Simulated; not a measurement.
# Molecular dynamics of BFH3N

The input (input.yaml):

```yaml
crystal:
  periodic: [false, false, false]
  atoms:
    - { symbol: B, position_ang: [0.037134, -0.010964, 0.038919] }
    - { symbol: "N", position_ang: [0.026035, -0.011711, 1.478268] }
    - { symbol: H, position_ang: [-0.866825, -0.405148, 1.8325] }
    - { symbol: H, position_ang: [0.622113, 0.411258, 2.198514] }
    - { symbol: H, position_ang: [1.112048, 0.124539, -0.396063] }
    - { symbol: F, position_ang: [-1.179776, -0.119607, -0.593123] }
basis:
  gaussian: { orbitals: "6-31G*" }
hamiltonian:
  xc: pbe
  dispersion: d4
md:
  timestep: 0.5
  n_steps: 150
  ensemble: nve
  temperature: 100.0
  initial_velocities: maxwell_boltzmann
  seed: 728734
```

Run as:

```bash
$ dft run input.yaml --threads 1 --pin off --max-ram 2048MiB --backend cpu --events-out ev --progress --plain --runs-dir out
```

It goes on from the last frame of an earlier run, with new velocities.

Output, in part (step lines, the closing report, with atoms numbered from 0):

```
md step     0: t =     0.00 fs  T =   100.0 K  F+E_penalty+E_count = -4928.41702781 eV  E_kin = 0.051704 eV  conserved = -4928.36532382 eV  (23 SCF iters)
md step     1: t =     0.50 fs  T =   125.2 K  F+E_penalty+E_count = -4928.43028911 eV  E_kin = 0.064753 eV  conserved = -4928.36553651 eV  (27 SCF iters)
md step     2: t =     1.00 fs  T =   158.7 K  F+E_penalty+E_count = -4928.44776231 eV  E_kin = 0.082033 eV  conserved = -4928.36572917 eV  (27 SCF iters)
md step     3: t =     1.50 fs  T =   194.6 K  F+E_penalty+E_count = -4928.46643555 eV  E_kin = 0.100596 eV  conserved = -4928.36583915 eV  (27 SCF iters)
md step     4: t =     2.00 fs  T =   229.6 K  F+E_penalty+E_count = -4928.48455390 eV  E_kin = 0.118711 eV  conserved = -4928.36584297 eV  (27 SCF iters)
md step     5: t =     2.50 fs  T =   263.4 K  F+E_penalty+E_count = -4928.50197831 eV  E_kin = 0.136211 eV  conserved = -4928.36576778 eV  (28 SCF iters)
md step     6: t =     3.00 fs  T =   298.0 K  F+E_penalty+E_count = -4928.51977544 eV  E_kin = 0.154098 eV  conserved = -4928.36567775 eV  (28 SCF iters)
md step     7: t =     3.50 fs  T =   335.8 K  F+E_penalty+E_count = -4928.53925386 eV  E_kin = 0.173616 eV  conserved = -4928.36563785 eV  (29 SCF iters)
[... lines left out ...]
Total energy: -4928.64100807 eV, -181.1242162939 hartree
Atom 0 at    -0.009326     0.048298     0.051889 Å, force     1.530788    -0.460261     1.205764 eV/Å
Atom 1 at     0.014607    -0.022141     1.479428 Å, force    -1.019336     0.192942     0.402574 eV/Å
Atom 2 at    -0.925690    -0.009291     1.937904 Å, force     0.893545    -0.198729    -0.318286 eV/Å
Atom 3 at     0.772344    -0.049513     2.187179 Å, force    -0.367463     0.213166    -1.034703 eV/Å
Atom 4 at     0.943803     0.149601    -0.658306 Å, force     0.550370     0.167616     0.142124 eV/Å
Atom 5 at    -1.140836    -0.143523    -0.592435 Å, force    -1.587903     0.085266    -0.397474 eV/Å
Dipole moment:     0.057591     0.028764     0.473368 e Å
```

The steps, from the saved trajectory:

```
time (fs)  T (K)  potential energy less start (eV)  conserved less start (meV/atom)
      0.0    100                             0.000                             0.00
      2.5    263                            -0.085                            -0.07
      5.0    468                            -0.191                            -0.09
      7.5    627                            -0.273                            -0.11
     10.0    646                            -0.283                            -0.15
     12.5    467                            -0.190                            -0.01
     15.0    431                            -0.172                            -0.10
     17.5    401                            -0.156                            -0.03
     20.0    500                            -0.208                            -0.10
     22.5    572                            -0.245                            -0.10
     25.0    495                            -0.205                            -0.10
     27.5    334                            -0.121                            -0.05
     30.0    239                            -0.072                            -0.06
     32.5    236                            -0.070                            -0.02
     35.0    412                            -0.162                            -0.10
     37.5    540                            -0.228                            -0.06
     40.0    685                            -0.303                            -0.11
     42.5    692                            -0.307                            -0.10
     45.0    565                            -0.241                            -0.08
     47.5    427                            -0.169                            -0.06
     50.0    346                            -0.127                            -0.06
     52.5    344                            -0.127                            -0.07
     55.0    341                            -0.125                            -0.10
     57.5    234                            -0.070                            -0.05
     60.0    191                            -0.047                            -0.04
     62.5    279                            -0.093                            -0.06
     65.0    459                            -0.186                            -0.05
     67.5    706                            -0.314                            -0.12
     70.0    776                            -0.350                            -0.09
     72.5    706                            -0.314                            -0.11
     75.0    533                            -0.224                            -0.06
```

The run went to its last step. The conserved energy stayed within 0.15 meV per atom of its start (net change -0.056 meV per atom), so the integration is sound. The system heated up, since it started high on the potential surface and ran downhill. A run of 0.075 ps of so small a system gives no equilibrium averages.

The same pairs are bonded in the first frame and the last. Pairs count as bonded within 1.25 times the sum of covalent radii (0.12 Å more for H–H).

Last frame:

```xyz
6
Properties=species:S:1:pos:R:3
B -0.009 0.048 0.052
N 0.015 -0.022 1.479
H -0.926 -0.009 1.938
H 0.772 -0.050 2.187
H 0.944 0.150 -0.658
F -1.141 -0.143 -0.592
```

Run time: 2.3 min on 1 thread of Arm Neoverse V1, with other jobs on the host, peak memory 0.091 GiB.
